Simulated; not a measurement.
Heat of formation of C3H3NO (isoxazole) from total energies

The species is C3H3NO (8 atoms), meant as a singlet with charge 0. As SMILES, `c1cnoc1`. The shape is that of a PBE0-D4/def2-TZVP optimisation.

Total energies at HF/def2-SVP; the atoms run unrestricted:

```
species    state  energy (Eh)
 C3H3NO  singlet  -244.396629
      C  triplet   -37.645230
      N  quartet   -54.336533
      O  triplet   -74.720101
      H  doublet    -0.499278
```

Harmonic wavenumbers at PBE0-D4/def2-TZVP, in cm⁻¹: 618, 662, 790, 885, 919, 928, 932, 951, 1052, 1141, 1171, 1261, 1418, 1489, 1622, 3259, 3278, 3304.

Measured heats of formation of the gaseous atoms at 298.15 K, in kJ/mol: C 716.9, N 472.4, O 249.2, H 218.0. Spin-orbit lowering of the atoms at 298 K (mean of the ground term's levels less their thermal mean, from spectra), in kJ/mol: C 0.02, O 0.40. Take 1 Eh = 2625.50 kJ/mol, 1 cm⁻¹ = 0.0119627 kJ/mol, RT = 2.479 kJ/mol.

Problem. What heat of formation follows?

Solution. 
1. Electronic atomisation energy: 3 × (-37.645230) + (-54.336533) + (-74.720101) + 3 × (-0.499278) − (-244.396629) = 0.906471 Eh = 2379.9 kJ/mol.
2. Zero-point energy: half the sum of the wavenumbers, 12840 cm⁻¹ = 153.6 kJ/mol.
3. Thermal vibrational enthalpy, Σ hcν̃/(exp(hcν̃/kT) − 1): 1.9 kJ/mol. Translation, rotation and pV of a non-linear molecule: 4 RT = 9.9 kJ/mol.
4. The 8 free atoms carry 5/2 RT each: 49.6 kJ/mol.
5. Spin-orbit coupling lowers the free atoms by 3 × 0.02 + 0.40 = 0.5 kJ/mol.
6. Atomisation enthalpy at 298 K: 2379.9 − 0.5 − 153.6 − 1.9 − 9.9 + 49.6 = 2263.6 kJ/mol.
7. Sum of the atoms' heats of formation: 3526.3 kJ/mol. Heat of formation: 3526.3 − 2263.6 = +1262.7 kJ/mol.

The tabulated value is +78.6 kJ/mol (CRC Handbook of Chemistry and Physics), so this level is off by +1184.1 kJ/mol, or 34.3 % of the atomisation enthalpy that the table implies (3447.7 kJ/mol). Hartree–Fock leaves out correlation, which is larger in the molecule than in the atoms, so it underbinds and puts the heat of formation too high. Anharmonicity and any spin-orbit splitting of the molecule are left out.

Run times: 6 timed runs behind this needed 0.04 s to 3.6 min of wall time each (median 0.04 s), on one thread of Intel Xeon 6975P-C (Granite Rapids) or Intel Xeon at 2.3 GHz. Launch command of the longest: `dft run run.yaml --threads 1 --pin off --max-ram 2610MiB --events-out events.jsonl --progress --plain --runs-dir runs`. The hosts were shared, so the times are rough. The program was a development build.
